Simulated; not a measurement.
# Molecular dynamics of CHNaS

Input:

```yaml
crystal:
  periodic: [false, false, false]
  atoms:
    - { symbol: Na, position_ang: [1.23072, -0.135693, 1.506866] }
    - { symbol: C, position_ang: [-0.194303, -0.387737, -0.24743] }
    - { symbol: S, position_ang: [-0.18479, 1.281118, -0.195965] }
    - { symbol: H, position_ang: [-0.851617, -0.757678, -1.063472] }
basis:
  gaussian: { orbitals: def2-SVP }
hamiltonian:
  xc: pbe0
  dispersion: d4
md:
  timestep: 0.5
  n_steps: 100
  ensemble: nve
  temperature: 500.0
  initial_velocities: maxwell_boltzmann
  seed: 170884
scf:
  lower_state_search: "off"
```

Launched with:

```bash
$ dft run input.yaml --threads 1 --pin off --max-ram 2048MiB --backend cpu --events-out ev --progress --plain --runs-dir out
```

It starts from a relaxed structure.

Output, in part (step lines, the closing report, with atoms numbered from 0):

```
md step     0: t =     0.00 fs  T =   500.0 K  F+E_penalty+E_count = -16289.82635494 eV  E_kin = 0.129260 eV  conserved = -16289.69709494 eV  (14 SCF iters)
[... lines left out ...]
Total energy: -16289.78123625 eV, -598.6384188219 hartree
Atom 0 at     1.226437    -0.112299     1.497911 Å, force    -0.066824    -0.099186     0.027394 eV/Å
Atom 1 at    -0.225480    -0.406628    -0.260912 Å, force    -0.326617     0.151150    -1.003609 eV/Å
Atom 2 at    -0.171471     1.268764    -0.179867 Å, force     0.012269     0.020673     0.076402 eV/Å
Atom 3 at    -0.806088    -0.673193    -1.210605 Å, force     0.381172    -0.072637     0.899813 eV/Å
Dipole moment:     0.842096    -0.259913     0.964429 e Å
```

The steps, from the saved trajectory:

```json
{"time (fs)": "0.0", "T (K)": "500", "potential energy less start (eV)": "0.000", "conserved less start (meV/atom)": "0.00"}
{"time (fs)": "1.5", "T (K)": "338", "potential energy less start (eV)": "0.043", "conserved less start (meV/atom)": "0.21"}
{"time (fs)": "3.0", "T (K)": "162", "potential energy less start (eV)": "0.089", "conserved less start (meV/atom)": "0.35"}
{"time (fs)": "4.5", "T (K)": "250", "potential energy less start (eV)": "0.066", "conserved less start (meV/atom)": "0.25"}
{"time (fs)": "6.0", "T (K)": "397", "potential energy less start (eV)": "0.027", "conserved less start (meV/atom)": "0.02"}
{"time (fs)": "7.5", "T (K)": "228", "potential energy less start (eV)": "0.071", "conserved less start (meV/atom)": "0.18"}
{"time (fs)": "9.0", "T (K)": "81", "potential energy less start (eV)": "0.110", "conserved less start (meV/atom)": "0.42"}
{"time (fs)": "10.5", "T (K)": "311", "potential energy less start (eV)": "0.049", "conserved less start (meV/atom)": "0.04"}
{"time (fs)": "12.0", "T (K)": "325", "potential energy less start (eV)": "0.046", "conserved less start (meV/atom)": "0.10"}
{"time (fs)": "13.5", "T (K)": "129", "potential energy less start (eV)": "0.097", "conserved less start (meV/atom)": "0.32"}
{"time (fs)": "15.0", "T (K)": "125", "potential energy less start (eV)": "0.098", "conserved less start (meV/atom)": "0.33"}
{"time (fs)": "16.5", "T (K)": "332", "potential energy less start (eV)": "0.044", "conserved less start (meV/atom)": "0.12"}
{"time (fs)": "18.0", "T (K)": "354", "potential energy less start (eV)": "0.038", "conserved less start (meV/atom)": "0.02"}
{"time (fs)": "19.5", "T (K)": "110", "potential energy less start (eV)": "0.102", "conserved less start (meV/atom)": "0.39"}
{"time (fs)": "21.0", "T (K)": "196", "potential energy less start (eV)": "0.080", "conserved less start (meV/atom)": "0.21"}
{"time (fs)": "22.5", "T (K)": "351", "potential energy less start (eV)": "0.039", "conserved less start (meV/atom)": "0.02"}
{"time (fs)": "24.0", "T (K)": "195", "potential energy less start (eV)": "0.080", "conserved less start (meV/atom)": "0.25"}
{"time (fs)": "25.5", "T (K)": "86", "potential energy less start (eV)": "0.108", "conserved less start (meV/atom)": "0.36"}
{"time (fs)": "27.0", "T (K)": "253", "potential energy less start (eV)": "0.065", "conserved less start (meV/atom)": "0.23"}
{"time (fs)": "28.5", "T (K)": "438", "potential energy less start (eV)": "0.016", "conserved less start (meV/atom)": "0.01"}
{"time (fs)": "30.0", "T (K)": "295", "potential energy less start (eV)": "0.054", "conserved less start (meV/atom)": "0.22"}
{"time (fs)": "31.5", "T (K)": "210", "potential energy less start (eV)": "0.077", "conserved less start (meV/atom)": "0.37"}
{"time (fs)": "33.0", "T (K)": "396", "potential energy less start (eV)": "0.027", "conserved less start (meV/atom)": "0.02"}
{"time (fs)": "34.5", "T (K)": "314", "potential energy less start (eV)": "0.049", "conserved less start (meV/atom)": "0.14"}
{"time (fs)": "36.0", "T (K)": "89", "potential energy less start (eV)": "0.108", "conserved less start (meV/atom)": "0.34"}
{"time (fs)": "37.5", "T (K)": "95", "potential energy less start (eV)": "0.106", "conserved less start (meV/atom)": "0.32"}
{"time (fs)": "39.0", "T (K)": "284", "potential energy less start (eV)": "0.056", "conserved less start (meV/atom)": "0.10"}
{"time (fs)": "40.5", "T (K)": "259", "potential energy less start (eV)": "0.063", "conserved less start (meV/atom)": "0.07"}
{"time (fs)": "42.0", "T (K)": "66", "potential energy less start (eV)": "0.114", "conserved less start (meV/atom)": "0.42"}
{"time (fs)": "43.5", "T (K)": "242", "potential energy less start (eV)": "0.067", "conserved less start (meV/atom)": "0.14"}
{"time (fs)": "45.0", "T (K)": "373", "potential energy less start (eV)": "0.033", "conserved less start (meV/atom)": "0.03"}
{"time (fs)": "46.5", "T (K)": "193", "potential energy less start (eV)": "0.080", "conserved less start (meV/atom)": "0.26"}
{"time (fs)": "48.0", "T (K)": "96", "potential energy less start (eV)": "0.106", "conserved less start (meV/atom)": "0.35"}
{"time (fs)": "49.5", "T (K)": "257", "potential energy less start (eV)": "0.064", "conserved less start (meV/atom)": "0.20"}
```

The run went to its last step. The conserved energy stayed within 0.43 meV per atom of its start (net change 0.12 meV per atom), so the integration is sound. A run of 0.05 ps of so small a system gives no equilibrium averages.

The same pairs are bonded in the first frame and the last. Pairs count as bonded within 1.25 times the sum of covalent radii (0.12 Å more for H–H).

Last frame:

```xyz
4
Properties=species:S:1:pos:R:3
Na 1.226 -0.112 1.498
C -0.226 -0.407 -0.261
S -0.172 1.269 -0.180
H -0.806 -0.673 -1.211
```

Time of the run: 97 s on 1 thread of Arm Neoverse V1, on a shared host, peak memory 0.089 GiB.
